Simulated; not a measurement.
Isolated molecules relaxed with PBE0-D4/def2-TZVP; ΔE leaves out vibrations. CCSD(T)/CBS is the MP2 limit (def2-TZVPP, def2-QZVPP) plus CCSD(T) − MP2 in def2-TZVPP, frozen cores. This one scheme is used for every species. Functionals use def2-TZVPP. Triplets are unrestricted, without spin–orbit coupling. One conformer a species, not always the lowest.

Reaction (formal loss of a carbene): `CC1=C(N)C1` → `NC1=CC1` + `[CH2]` (triplet)

CCSD(T)/CBS gives +450.5 kJ/mol.

Question: Another level gave +427.8 kJ/mol. Which?
A. r2SCANh-D4/def2-TZVPP
B. ωB97X-V/def2-TZVPP
C. PBE0-D4/def2-TZVPP
D. CAM-B3LYP/def2-TZVPP

Answer: A. r2SCANh-D4 427.8, CAM-B3LYP 443.5, PBE0-D4 451.2, ωB97X-V 461.3 kJ/mol.

Question: What do rigid-rotor, harmonic-oscillator terms from PBE0-D4/def2-TZVP frequencies (298.15 K, 1 bar) make of the CCSD(T)/CBS value? (An estimate is asked.)

Answer: The calculation gave: ΔZPE = -29.1 kJ/mol, ΔH = +427.3 kJ/mol, ΔS = 158 J/(mol·K), ΔG = +380.2 kJ/mol. Open shells count their whole term as degenerate.

Largest T1 diagnostic among the species: 0.011.

From BLYP to BHLYP (50 % exact exchange), in def2-TZVPP and without D4, ΔE moves by −6.0 kJ/mol. In def2-TZVPP, CCSD(T) changes the Hartree–Fock value by +134.9 kJ/mol (the triples alone add +11.1 kJ/mol) and MP2 changes it by +149.9 kJ/mol.

CCSD(T)/CBS has its own doubt, a few kJ/mol and more with outer-core shells, so smaller differences from it don't rank the levels.

Wall times of runs on species here (3 to 12 atoms): PBE0-D4/def2-TZVPP single point (3 runs), 0.5 to 2.6 s each on 2 to 4 threads; CCSD(T)/def2-QZVPP single point, 5.5 s on 2 threads; MP2/def2-QZVPP single point (2 runs), 17 to 24 s each on 2 to 4 threads; PBE0-D4/def2-TZVP vibrational analysis (3 runs), 1.9 s to 2.4 min each on 2 to 4 threads. They ran on various AMD EPYC and Arm Neoverse processors. The hosts were shared with other jobs. The program was a development build.
